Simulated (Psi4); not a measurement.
# SiH2O (oxosilane) at M06-L/def2-TZVPP

Aim: the vertical ionisation energy of SiH2O (oxosilane) at M06-L/def2-TZVPP, from 2 runs. The job is set up through a Python script.

The calculation is run with Psi4 1.11.

2 further runs of the same task are left out: 2 set aside as unsound or not needed.

**1. The molecule**

SiH2O has 4 atoms, charge 0, and is taken as a singlet. As SMILES, `O=[SiH2]`. The shape is that of a PBE0-D4/def2-TZVP optimisation.

Bond lengths: O1–Si2 1.516 Å, Si2–H3 1.485 Å, Si2–H4 1.486 Å. Angles: O1–Si2–H3 124.0°, O1–Si2–H4 124.0°, H3–Si2–H4 111.9°.

**2. Energy and gradient at M06-L/def2-TZVPP**

Input file h2osi.py:

```python
import psi4

psi4.set_memory(2200000000)
psi4.set_num_threads(1)
psi4.core.set_output_file('run.log', False)

mol = psi4.geometry("""
O     -0.283200     0.413500     1.469500
Si    -0.006700     0.009800     0.034900
H      0.439900    -1.346000    -0.376200
H     -0.150000     0.922700    -1.128300
symmetry c1
no_reorient
no_com
""")

psi4.set_options({
    'puream': True,
    'e_convergence': 1e-09,
    'd_convergence': 1e-08,
    'scf_type': 'pk',
    'dft_radial_points': 99,
    'dft_spherical_points': 590,
})

result, w = psi4.gradient("m06-l/def2-TZVPP", molecule=mol, return_wfn=True)
psi4.oeprop(w, "WIBERG_LOWDIN_INDICES", "MAYER_INDICES", "QUADRUPOLE")
print('gradient / Eh bohr^-1')
print(result.np.round(6))
print(f'energy = {w.energy():.10f} Eh')
```

Run with:

```console
python h2osi.py
```

run.log:

```text
[...]
  Running in c1 symmetry.
[...]
  Nuclear repulsion =   52.484789994440838
[...]
  Multiplicity = 1
[...]
  Nalpha       = 12
  Nbeta        = 12
[...]
    Number of basis functions: 101
[...]
   @RKS iter   1:  -365.62204756128688   -1.91744e-01   8.98083e-03 DIIS/ADIIS
[...]
   @RKS iter  12:  -365.93289807546370   -6.25278e-13   1.57188e-09 DIIS
[...]
    Orbital Energies [Eh]
    ---------------------
    Doubly Occupied:
       1A    -65.856514     2A    -18.932831     3A     -5.275390
       4A     -3.590939     5A     -3.581824     6A     -3.580055
       7A     -0.905679     8A     -0.492163     9A     -0.366912
      10A     -0.320053    11A     -0.290033    12A     -0.254627
[...]
  @RKS Final Energy:  -365.93289807546370
   => Energetics <=
    Nuclear Repulsion Energy =             52.4847899944408383
    One-Electron Energy =                -610.6968776114911179
    Two-Electron Energy =                 222.5490926569129329
    DFT Exchange-Correlation Energy =     -30.2699031153263007
    Empirical Dispersion Energy =           0.0000000000000000
    VV10 Nonlocal Energy =                  0.0000000000000000
    Total Energy =                       -365.9328980754636973
[...]
  -Total Gradient:
     Atom            X                  Y                   Z
    ------   -----------------  -----------------  -----------------
       1        0.000257457408    -0.000376982549    -0.001346125651
       2       -0.000688061824     0.000992739606     0.003641052485
       3        0.000978532648    -0.003115538265    -0.000520147467
       4       -0.000437696387     0.002338910347    -0.002346829663
[...]
 Multipole Moments:
 ------------------------------------------------------------------------------------
     Multipole            Electronic (a.u.)      Nuclear  (a.u.)        Total (a.u.)
 ------------------------------------------------------------------------------------
 L = 1.  Multiply by 2.5417464519 to convert [e a0] to [Debye]
 Dipole X            :          4.1623119           -3.9107882            0.2515237
 Dipole Y            :         -6.0778028            5.7105634           -0.3672394
 Dipole Z            :        -21.6006531           20.2958476           -1.3048056
 Magnitude           :                                                    1.3786394
 L = 2.  Multiply by 1.3450342976 to convert [e a0^2] to [Debye ang]
 Quadrupole XX       :        -15.7092298            3.0648964          -12.6443335
 Quadrupole XY       :          6.6691006           -5.9574476            0.7116529
[...]
```

The script printed:

```text
gradient / Eh bohr^-1
[[ 0.000257 -0.000377 -0.001346]
 [-0.000688  0.000993  0.003641]
 [ 0.000979 -0.003116 -0.00052 ]
 [-0.000438  0.002339 -0.002347]]
energy = -365.9328980755 Eh
```

Run time: 19 s. Hardware: 1 thread of Intel Xeon 6975P-C (Granite Rapids), shared host; peak memory 1.1 GiB.

**3. The doublet cation**

Input file h2osi.py:

```python
import psi4

psi4.set_memory('2200 MB')
psi4.set_num_threads(1)
psi4.core.set_output_file('output.dat', False)

m = psi4.geometry("""
1 2
O     -0.53517044     0.78140175     2.77695254
Si    -0.01266117     0.01851932     0.06595144
H      0.83129052    -2.54357136    -0.71091497
H     -0.28345892     1.74365030    -2.13217799
units au
symmetry c1
""")

psi4.set_options({
    'basis': 'def2-TZVPP',
    'reference': 'uks',
    'puream': True,
    'e_convergence': 1e-09,
    'd_convergence': 1e-08,
    'scf_type': 'pk',
    'dft_radial_points': 99,
    'dft_spherical_points': 590,
    'maxiter': 100,
})

E, wfn = psi4.gradient("M06-L", molecule=m, return_wfn=True)
psi4.oeprop(wfn, "DIPOLE", "MULLIKEN_CHARGES", "LOWDIN_CHARGES")
print('gradient / Eh bohr^-1')
print(E.np.round(6))
print(f'energy = {wfn.energy():.10f} Eh')
for k, v in sorted(psi4.core.scalar_variables().items()):
    print(f'{k:45s} {v:18.10f}')
```

Run with:

```console
python h2osi.py
```

output.dat:

```text
[...]
  Running in c1 symmetry.
[...]
  Nuclear repulsion =   52.484790023665980
[...]
  Multiplicity = 2
[...]
  Nalpha       = 12
  Nbeta        = 11
[...]
    Number of basis functions: 101
[...]
   @UKS iter   1:  -365.23051678253165    1.99788e-01   8.23430e-03 DIIS/ADIIS
[...]
   @UKS iter  14:  -365.54287818785036   -7.38964e-13   2.79069e-09 DIIS
[...]
   @S^2 Observed:                7.590149394E-01
[...]
    Orbital Energies [Eh]
    ---------------------
    Alpha Occupied:
       1A    -66.168067     2A    -19.324653     3A     -5.587351
       4A     -3.902507     5A     -3.893309     6A     -3.892581
       7A     -1.298494     8A     -0.778282     9A     -0.692642
      10A     -0.664136    11A     -0.637256    12A     -0.611297
    Alpha Virtual:
      13A     -0.362781    14A     -0.282649    15A     -0.213591
      16A     -0.149450    17A     -0.086815    18A     -0.063698
      19A     -0.043858    20A     -0.022244    21A     -0.006428
      22A      0.020414    23A      0.075672    24A      0.112321
      25A      0.139040    26A      0.218140    27A      0.301488
[...]
  @UKS Final Energy:  -365.54287818785036
   => Energetics <=
    Nuclear Repulsion Energy =             52.4847900236659797
    One-Electron Energy =                -602.9210640837420669
    Two-Electron Energy =                 214.8609823403969017
    DFT Exchange-Correlation Energy =     -29.9675864681711133
    Empirical Dispersion Energy =           0.0000000000000000
    VV10 Nonlocal Energy =                  0.0000000000000000
    Total Energy =                       -365.5428781878503628
[...]
  -Total Gradient:
     Atom            X                  Y                   Z
    ------   -----------------  -----------------  -----------------
       1        0.012641065631    -0.018457766302    -0.065591883284
       2       -0.016199966350     0.023641739651     0.084115270104
       3        0.001248501872    -0.000445124117    -0.010222779833
       4        0.002401647738    -0.004872040287    -0.008774175270
[...]
 Multipole Moments:
 ------------------------------------------------------------------------------------
     Multipole            Electronic (a.u.)      Nuclear  (a.u.)        Total (a.u.)
 ------------------------------------------------------------------------------------
 L = 1.  Multiply by 2.5417464519 to convert [e a0] to [Debye]
 Dipole X            :         -0.1960699            0.4532372            0.2571674
 Dipole Y            :          0.2863618           -0.6618064           -0.3754446
 Dipole Z            :          1.0179344           -2.3521705           -1.3342361
 Magnitude           :                                                    1.4097090
[...]
  Mulliken Charges: (a.u.)
   Center  Symbol    Alpha    Beta     Spin     Total
       1     O     4.49638  3.63820  0.85818 -0.13457
       2    SI     6.57422  6.62394 -0.04972  0.80185
       3     H     0.46469  0.36894  0.09575  0.16637
       4     H     0.46471  0.36893  0.09578  0.16636
   Total alpha = 12.00000, Total beta = 11.00000, Total charge =  1.00000
  Lowdin Charges: (a.u.)
   Center  Symbol    Alpha    Beta     Spin     Total
       1     O     4.28774  3.51393  0.77381  0.19834
       2    SI     6.62081  6.52350  0.09732  0.85569
[...]
```

The script printed:

```text
gradient / Eh bohr^-1
[[ 0.012641 -0.018458 -0.065592]
 [-0.0162    0.023642  0.084115]
 [ 0.001249 -0.000445 -0.010223]
 [ 0.002402 -0.004872 -0.008774]]
energy = -365.5428781879 Eh
CURRENT ENERGY                                   -365.5428781879
CURRENT REFERENCE ENERGY                         -365.5428781879
DD SOLVATION ENERGY                                 0.0000000000
DFT FUNCTIONAL TOTAL ENERGY                      -365.5428781879
DFT TOTAL ENERGY                                 -365.5428781879
DFT VV10 ENERGY                                     0.0000000000
DFT XC ENERGY                                     -29.9675864682
GRID ELECTRONS ALPHA                               11.9999999962
GRID ELECTRONS BETA                                10.9999999930
GRID ELECTRONS TOTAL                               22.9999999892
NUCLEAR REPULSION ENERGY                           52.4847900237
ONE-ELECTRON ENERGY                              -602.9210640837
PCM POLARIZATION ENERGY                             0.0000000000
PE ENERGY                                           0.0000000000
SCF ITERATION ENERGY                             -365.5428781879
SCF ITERATIONS                                     14.0000000000
SCF TOTAL ENERGY                                 -365.5428781879
TWO-ELECTRON ENERGY                               214.8609823404
XC GRID RADIAL POINTS                              99.0000000000
XC GRID SPHERICAL POINTS                          590.0000000000
XC GRID TOTAL POINTS                           224638.0000000000
```

It took 31 s on 1 thread of Intel Xeon 6975P-C (Granite Rapids), shared host; peak memory 1.1 GiB.

**4. What came out**

Level: M06-L/def2-TZVPP.

| quantity | value |
| --- | --- |
| singlet SiH2O: total energy | -365.93290 Eh |
| singlet SiH2O: dipole moment | 3.50 D |
| singlet SiH2O: HOMO energy | -6.93 eV |
| singlet SiH2O: LUMO energy | -2.63 eV |
| singlet SiH2O: HOMO–LUMO gap | 4.30 eV |
| singlet SiH2O: largest force on an atom | 0.197 eV/Å |
| doublet cation: total energy | -365.54288 Eh |
| doublet cation: HOMO energy (highest over α and β) | -16.63 eV |
| doublet cation: LUMO energy (lowest over α and β) | -14.23 eV |
| doublet cation: ⟨S²⟩ | 0.759 |
| doublet cation: largest force on an atom | 4.570 eV/Å |
| vertical ionisation energy (to the doublet cation) | 10.613 eV |

The vertical ionisation energy comes to 10.61 eV (1024 kJ/mol). The negative HOMO energy of the first species, 6.93 eV, lies 3.68 eV below that difference. Mulliken charges (doublet cation) run from -0.13 on O1 to +0.80 on Si2; they depend strongly on the basis.
